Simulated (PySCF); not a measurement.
Bonding in 1-fluoropropane

Species: 1-fluoropropane, C3H7F.
Numbering: `[CH3:1][CH2:2][CH2:3][F:4]` (hydrogens: H5, H6, H7 on C1; H8, H9 on C2; H10, H11 on C3)

Structure used (PBE0-D3(BJ)/def2-TZVP), in Å, numbered top down from 1:
```xyz
11
C3H7F angstrom
C     -1.142    0.024    0.615
C     -0.063   -0.522   -0.306
C      1.141    0.384   -0.343
F      2.104   -0.125   -1.196
H     -0.774    0.132    1.639
H     -2.006   -0.641    0.643
H     -1.490    1.005    0.282
H      0.254   -1.515    0.025
H     -0.451   -0.632   -1.323
H      1.594    0.481    0.650
H      0.873    1.383   -0.703
```

Bond orders from the PBE0/pcSseg-2 density (PySCF). One conformer (not necessarily the lowest) at the PBE0-D3(BJ)/def2-TZVP geometry, without solvent, vibrations or thermal averaging.

(1) Where do the orders between heavy atoms depart from those drawn in the SMILES?

(2) Set the Mayer orders of the bonds beside their lengths.

Answers

(1) The largest departure is 0.104, at C3–F4 (drawn single, 0.896).

(2) 
| bond | drawn as | length (Å) | Mayer order |
| --- | --- | --- | --- |
| C1–C2 | single | 1.520 | 0.964 |
| C2–C3 | single | 1.507 | 0.988 |
| C3–F4 | single | 1.384 | 0.896 |
| C1–H5 | single | 1.093 | 0.999 |
| C1–H6 | single | 1.091 | 0.997 |
| C1–H7 | single | 1.093 | 0.999 |
| C2–H8 | single | 1.094 | 0.995 |
| C2–H9 | single | 1.094 | 0.995 |
| C3–H10 | single | 1.095 | 0.996 |
| C3–H11 | single | 1.096 | 0.996 |

By pair of heavy elements: C–C: lowest C1–C2 (0.964, 1.520 Å), highest C2–C3 (0.988, 1.507 Å).

Task: Sum the orders of all bonds at each heavy atom with more than one neighbour and set the sums beside the valence in the SMILES.

Result: C1 3.959 (drawn 4), C2 3.942 (drawn 4), C3 3.876 (drawn 4). Orders between atoms that aren't bonded are not in these sums.

The Mayer order sums products of elements of PS (density times overlap matrix) between the two atoms' basis functions, so it depends on the basis set.

Time and hardware: the PBE0/pcSseg-2 NMR shielding run behind this (11 atoms in its input) needed 14 s of wall time on one thread of Intel Xeon 6975P-C, with a peak memory of 1.1 GiB. The host was shared, so the time is rough.
